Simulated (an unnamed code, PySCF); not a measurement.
This PySCF input computes a B3LYP/def2-TZVPD energy:

```python
from pyscf import gto, scf, dft

mol = gto.M(
    atom='''
    C    -0.01202512    0.01427588   -0.50049704
    N     0.01768870   -0.02099952    0.73622056
    H     0.86542630    0.31503146   -1.08858367
    H    -0.91709646   -0.25369010   -1.06197802
    ''',
    basis='def2-tzvpd',
    charge=0,
    spin=1,
    verbose=4,
)

mf = dft.UKS(mol, xc='b3lyp').density_fit(auxbasis='def2-universal-jkfit')
mf.grids.level = 3
mf.conv_tol = 1e-9
mf.max_cycle = 100
mf.max_memory = 1500
mf.kernel()
if not mf.converged:
    mf = mf.newton()
    mf.kernel(mf.make_rdm1())
for _ in range(2):
    mo, _, stable, _ = mf.stability(return_status=True)
    if stable:
        break
    mf.kernel(mf.make_rdm1(mo, mf.mo_occ))
mf.analyze()
```

Question: Write an input for the same energy in the unnamed code and say what it gives.

Answer: 
Unnamed-code input:
```yaml
crystal:
  periodic: [false, false, false]
  atoms:
    - {symbol: C, position_ang: [-0.01202512, 0.01427588, -0.50049704]}
    - {symbol: N, position_ang: [0.01768870, -0.02099952, 0.73622056]}
    - {symbol: H, position_ang: [0.86542630, 0.31503146, -1.08858367]}
    - {symbol: H, position_ang: [-0.91709646, -0.25369010, -1.06197802]}
basis:
  gaussian:
    orbitals: def2-TZVPD
hamiltonian:
  xc: {name: B3LYP}
magnetization: {spin_polarized: true, initial_magnetization: 1}
output: {forces: true}
```
It gives -94.02302 Eh, and PySCF -94.02305 Eh, a difference of 0.03 mEh, from the treatment of integrals and grids.

It need not be the lowest isomer of its formula.
